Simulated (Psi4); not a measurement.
**CH3Al (SMILES C[Al]) at wB97X-V/cc-pVTZ**

Aim: the vertical singlet–triplet gap of CH3Al at wB97X-V/cc-pVTZ, from 2 runs. The job is set up through a Python script.

The results are computed with Psi4 1.11.

3 further runs of the same task are left out: 3 set aside as unsound or not needed.

### 1 The system as given

CH3Al has 5 atoms, charge 0, and is taken as a singlet. As SMILES, `C[Al]`. Geometry: relaxed at PBE0-D4/def2-TZVP.

Bond lengths: C1–Al2 1.988 Å, C1–H3 1.098 Å, C1–H4 1.098 Å, C1–H5 1.098 Å. Angles: Al2–C1–H3 111.8°, Al2–C1–H4 111.8°, Al2–C1–H5 111.8°, H3–C1–H4 107.1°, H3–C1–H5 107.1°, H4–C1–H5 107.1°.

### 2 A single-point energy at wB97X-V/cc-pVTZ

File calc.py:

```python
import psi4

psi4.set_memory('2200 MB')
psi4.set_num_threads(1)
psi4.core.set_output_file('run.log', False)

mol = psi4.geometry("""
C     -0.131220    -0.057510     0.054000
Al     1.572690     0.689240    -0.647230
H     -0.230740    -1.127460    -0.171770
H     -0.205100     0.049890     1.144270
H     -1.005630     0.445840    -0.379270
units angstrom
symmetry c1
""")

psi4.set_options({
    'basis': 'cc-pVTZ',
    'puream': True,
    'e_convergence': 1e-09,
    'd_convergence': 1e-08,
    'scf_type': 'pk',
    'dft_radial_points': 99,
    'dft_spherical_points': 590,
})

e_tot = psi4.energy("wb97x-v", molecule=mol)
print(f'total energy {e_tot:.8f} hartree = {e_tot * 27.211386:.5f} eV')
```

Command:

```bash
python calc.py
```

run.log:

```text
[...]
  Running in c1 symmetry.
[...]
  Nuclear repulsion =   38.261471693784713
[...]
  Multiplicity = 1
[...]
  Nalpha       = 11
  Nbeta        = 11
[...]
    Number of basis functions: 106
[...]
   @RKS iter   1:  -282.09386173729160   -5.61836e-01   5.71105e-03 ADIIS/DIIS
[...]
   @RKS iter  10:  -282.27159349478165   -7.95808e-12   3.02714e-09 DIIS
[...]
    Orbital Energies [Eh]
    ---------------------
    Doubly Occupied:
       1A    -56.073808     2A    -10.229527     3A     -4.240360
       4A     -2.786776     5A     -2.786776     6A     -2.777761
       7A     -0.799237     8A     -0.492132     9A     -0.492131
      10A     -0.447625    11A     -0.282099
[...]
  @RKS Final Energy:  -282.27159349478165
   => Energetics <=
    Nuclear Repulsion Energy =             38.2614716937847135
    One-Electron Energy =                -465.9462701637813780
    Two-Electron Energy =                 163.5678211342114423
    DFT Exchange-Correlation Energy =     -18.2463192816167634
    Empirical Dispersion Energy =           0.0000000000000000
    VV10 Nonlocal Energy =                  0.0917031226203489
    Total Energy =                       -282.2715934947816550
[...]
 Multipole Moments:
 ------------------------------------------------------------------------------------
     Multipole            Electronic (a.u.)      Nuclear  (a.u.)        Total (a.u.)
 ------------------------------------------------------------------------------------
 L = 1.  Multiply by 2.5417464519 to convert [e a0] to [Debye]
 Dipole X            :          4.2951244           -4.5782441           -0.2831197
 Dipole Y            :          1.8823560           -2.0064375           -0.1240815
 Dipole Z            :         -1.7676355            1.8841495            0.1165140
 Magnitude           :                                                    0.3303460
[...]
```

Standard output:

```text
total energy -282.27159349 hartree = -7681.00129 eV
```

Wall time 80 s (1 thread of AMD EPYC 7R43 (Zen 3), shared host); peak memory 1.2 GiB.

### 3 The triplet

File ch3al.xyz:

```xyz
5
CH3Al
C     -0.131220    -0.057510     0.054000
Al     1.572690     0.689240    -0.647230
H     -0.230740    -1.127460    -0.171770
H     -0.205100     0.049890     1.144270
H     -1.005630     0.445840    -0.379270
```

File ch3al.py:

```python
import psi4

psi4.set_memory('2200 MB')
psi4.set_num_threads(1)
psi4.core.set_output_file('run.log', False)

with open('ch3al.xyz') as f:
    atoms = ''.join(f.readlines()[2:])
molecule = psi4.geometry('0 3\n' + atoms + 'symmetry c1')

psi4.set_options({
    'basis': 'cc-pVTZ',
    'reference': 'uks',
    'puream': True,
    'e_convergence': 1e-09,
    'd_convergence': 1e-08,
    'scf_type': 'pk',
    'dft_radial_points': 99,
    'dft_spherical_points': 590,
    'maxiter': 100,
})

e, wfn = psi4.energy('wb97x-v', molecule=molecule, return_wfn=True)
print(f'total energy {e:.8f} hartree = {e * 27.211386:.5f} eV')
```

Command:

```bash
python ch3al.py
```

run.log:

```text
[...]
  Running in c1 symmetry.
[...]
  Nuclear repulsion =   38.261471693784713
[...]
  Multiplicity = 3
[...]
  Nalpha       = 12
  Nbeta        = 10
[...]
    Number of basis functions: 106
[...]
   @UKS iter   1:  -282.01165704226446   -4.79631e-01   5.50216e-03 DIIS/ADIIS
[...]
   @UKS iter  12:  -282.19383725380027   -4.65548e-11   8.78775e-09 DIIS
[...]
   @S^2 Observed:                2.004116320E+00
[...]
    Orbital Energies [Eh]
    ---------------------
    Alpha Occupied:
       1A    -56.093825     2A    -10.269160     3A     -4.261718
       4A     -2.809164     5A     -2.804715     6A     -2.803709
       7A     -0.823256     8A     -0.512672     9A     -0.511816
      10A     -0.484472    11A     -0.335849    12A     -0.207655
    Alpha Virtual:
      13A      0.006118    14A      0.085774    15A      0.164463
      16A      0.174693    17A      0.175740    18A      0.216188
      19A      0.230012    20A      0.232401    21A      0.253530
      22A      0.261289    23A      0.275859    24A      0.281229
      25A      0.288392    26A      0.402999    27A      0.409625
[...]
  @UKS Final Energy:  -282.19383725380027
   => Energetics <=
    Nuclear Repulsion Energy =             38.2614716937847135
    One-Electron Energy =                -465.4463713676705083
    Two-Electron Energy =                 163.1255908460949229
    DFT Exchange-Correlation Energy =     -18.2260116696882726
    Empirical Dispersion Energy =           0.0000000000000000
    VV10 Nonlocal Energy =                  0.0914832436789089
    Total Energy =                       -282.1938372538002682
[...]
 Multipole Moments:
 ------------------------------------------------------------------------------------
     Multipole            Electronic (a.u.)      Nuclear  (a.u.)        Total (a.u.)
 ------------------------------------------------------------------------------------
 L = 1.  Multiply by 2.5417464519 to convert [e a0] to [Debye]
 Dipole X            :          4.3634191           -4.5782441           -0.2148250
 Dipole Y            :          1.9017669           -2.0064375           -0.1046706
 Dipole Z            :         -1.8088301            1.8841495            0.0753194
 Magnitude           :                                                    0.2505568
[...]
```

On the terminal:

```text
total energy -282.19383725 hartree = -7678.88543 eV
```

It took 1.7 min on 1 thread of AMD EPYC 7R43 (Zen 3), shared host; peak memory 1.2 GiB.

### 4 Outcome

At wB97X-V/cc-pVTZ:

| quantity | value |
| --- | --- |
| singlet: total energy | -282.27159 Eh |
| singlet: dipole moment | 0.84 D |
| singlet: HOMO energy | -7.68 eV |
| singlet: LUMO energy | 0.51 eV |
| singlet: HOMO–LUMO gap | 8.19 eV |
| triplet: total energy | -282.19384 Eh |
| triplet: dipole moment | 0.64 D |
| triplet: HOMO energy (highest over α and β) | -5.65 eV |
| triplet: LUMO energy (lowest over α and β) | -1.50 eV |
| triplet: ⟨S²⟩ | 2.004 |
| vertical energy of the triplet above the singlet | 2.116 eV |

**Reading.** At this shape the triplet lies 2.12 eV (49 kcal/mol) above the singlet.
